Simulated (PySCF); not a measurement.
PySCF input:

```python
from pyscf import gto, scf, dft

mol = gto.M(
    atom='''
    C    -0.00546747   -0.33997926    0.73796613
    N     0.02394866    0.91170238   -0.00302415
    C    -0.01251727   -0.34468226   -0.73569509
    H    -0.92089558   -0.54042672    1.28685014
    H    -0.93314877   -0.54860096   -1.27450514
    H     0.90328267   -0.58837280    1.27827652
    H     0.89102947   -0.59654704   -1.28307876
    ''',
    basis='def2-tzvpd',
    charge=0,
    spin=1,
    verbose=4,
)

mf = dft.UKS(mol, xc='bp86').density_fit(auxbasis='def2-universal-jkfit')
mf.grids.level = 3
mf.conv_tol = 1e-9
mf.max_cycle = 100
mf.max_memory = 1500
mf.kernel()
if not mf.converged:
    mf = mf.newton()
    mf.kernel(mf.make_rdm1())
for _ in range(2):
    mo, _, stable, _ = mf.stability(return_status=True)
    if stable:
        break
    mf.kernel(mf.make_rdm1(mo, mf.mo_occ))
mf.analyze()
```

Q: What final total energy does it print?

A: -133.31863 Eh (BP86/def2-TZVPD).

It need not be the lowest isomer of its formula.
